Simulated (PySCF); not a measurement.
1-chloro-1-fluoroethylene, C₂H₂ClF.
SMILES with atom numbers: `[CH2:1]=[C:2]([F:3])[Cl:4]` (hydrogens: H5, H6 on C1)

The closed-shell ground state was solved at several levels (PySCF, density fitting, gas phase, non-relativistic). Isolated species at its PBE0-D3(BJ)/def2-SVP geometry, gas phase.

```tsv
level	basis functions	total energy (Eh)	HOMO (eV)	LUMO (eV)	gap (eV)	dipole (D)
B3LYP/def2-TZVP	142	-637.5302	-7.40	-0.40	7.00	1.19
B3LYP/aug-cc-pVTZ-J	246	-637.5410	-7.45	-0.61	6.84	1.27
B3LYP/cc-pVTZ	152	-637.5286	-7.38	-0.30	7.08	1.18
B3LYP/6-31G*	64	-637.4082	-7.11	0.17	7.28	1.20
CAM-B3LYP/def2-SVPD	106	-637.1088	-9.09	0.81	9.90	1.41
```

(1) What might PBE0/pcSseg-1 (85 basis functions) give for the same quantities?

(2) Over all these levels, which gives the widest orbital gap and which the narrowest?

(3) How much does the basis alone move the frontier levels among the 4 B3LYP rows?

(4) How far do the dipole and the HOMO energy spread over the levels?

Answers

(1) Total energy -637.0469 Eh, HOMO -7.70 eV, LUMO -0.08 eV, gap 7.62 eV, dipole 1.30 D.

(2) CAM-B3LYP/def2-SVPD (range-separated hybrid) has the widest, 9.90 eV, and B3LYP/aug-cc-pVTZ-J (global hybrid, 20 % exact exchange) the narrowest, 6.84 eV. Functional and basis both differ between the two, so the spread mixes both effects.

(3) The HOMO by 0.34 eV and the LUMO by 0.78 eV. By rising basis size (HOMO, LUMO in eV): 6-31G* -7.11, 0.17; def2-TZVP -7.40, -0.40; cc-pVTZ -7.38, -0.30; aug-cc-pVTZ-J -7.45, -0.61.

(4) The dipole runs from 1.18 to 1.41 D (mean 1.26 D) and the HOMO from -9.09 to -7.11 eV.

Wall time of the runs with 6 atoms in the input: B3LYP/6-31G* indirect spin-spin coupling, 3.4 s; PBE0/pcSseg-1 NMR shielding, 5.2 s; B3LYP/cc-pVTZ indirect spin-spin coupling, 9.2 s; B3LYP/def2-TZVP indirect spin-spin coupling, 9.4 s; TDDFT CAM-B3LYP/def2-SVPD, 12 s; B3LYP/aug-cc-pVTZ-J indirect spin-spin coupling, 21 s. They ran on one thread of various Arm Neoverse and Intel Xeon processors. This isn't a like-for-like benchmark. The hosts were shared with other jobs, which can slow a run.
